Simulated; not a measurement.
The same path of BH$_{4}$N (6 atoms, charge 0, multiplicity 1) was run twice with different band settings. Lost on the way: B1–H5. Made: N2–H5.

Level of theory: RKS PBE0-D4/def2-SVPD.

Relaxed end points:

```xyz
6
Properties=species:S:1:pos:R:3
B 0.435 0.015 0.113
N 0.724 -0.016 1.471
H 0.019 -0.136 2.183
H 1.660 0.079 1.839
H 1.337 0.163 -0.674
H -0.712 -0.106 -0.244
```

```xyz
6
Properties=species:S:1:pos:R:3
B 0.026 0.207 -0.340
N 0.954 -0.126 0.976
H 0.557 -0.733 1.707
H 1.118 0.796 1.399
H 1.865 -0.486 0.703
H -1.058 0.341 0.243
```

Common settings: movable images 5; climbing image yes; spring 5.0 eV/Å²; optimiser quadratic models (default); start path through a guess of the saddle point; iteration limit 60; end points relaxed.

| run | force threshold |
| --- | --- |
| 1 | 0.05 eV/Å |
| 2 | 0.2 eV/Å |

Task: What does each run give, and how far can it be trusted?

Result: Run 1: converged after 15 iterations, highest image 4.836 eV above the first end. The profile has 2 maxima (images 3, 5) with wells between them (image 4): this band takes more than one step, which may be the mechanism or a detour left from its start path. Neighbouring images differ by up to 2.2 eV, so the band resolves the path poorly. A vibrational analysis at the climbing image gives one clearly imaginary mode, 1315i cm⁻¹: a first-order saddle point.
Run 2: converged after 11 iterations, highest image 4.837 eV above the first end. The threshold of 0.2 eV/Å is loose, so the images may lie well off the minimum-energy path. The profile has 2 maxima (images 3, 5) with wells between them (image 4): this band takes more than one step, which may be the mechanism or a detour left from its start path. Neighbouring images differ by up to 2.2 eV, so the band resolves the path poorly. Another band between the same ends (5 images) ends at a top of the same energy, where a vibrational analysis finds 1 clearly imaginary mode.
The orbitals stay closed-shell, which can raise the energy where a bond breaks towards radicals; this wasn't checked here.

Wall times: PBE0-D4/def2-SVPD relaxation (2 runs, 6 atoms), 5.6 to 21 s each; PBE0-D4/def2-SVPD vibrational analysis, 22 s; PBE0-D4/def2-SVPD path search (2 runs, 6 atoms), 54 to 71 s each. They ran on one thread of Arm Neoverse V2. Launch command: `dft run input.yaml --threads 1 --pin off --max-ram 2048MiB --backend cpu --events-out ev --progress --plain --runs-dir out`. The times give a sense of scale, and aren't a controlled comparison. The hosts were shared with other jobs. The program was a development build.
